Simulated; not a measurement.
AlCl2H (AlHCl₂). Charge 0, multiplicity 1. Geometry relaxed at PBE0-D4/def2-TZVP.

```xyz
4

Al   -0.098    0.012    0.102
Cl    1.890   -0.388    0.578
Cl   -0.616    0.228   -1.904
H    -1.177    0.148    1.225
```

Estimate the harmonic wavenumbers at RKS PBE0-D4/def2-TZVP (unscaled). Is this a minimum?

160, 450, 481, 584, 658, 2014 cm⁻¹. Yes, no mode is imaginary beyond noise. Zero-point energy 26.0 kJ/mol. Run time 17 s (4 threads of Arm Neoverse V1 on a shared host).
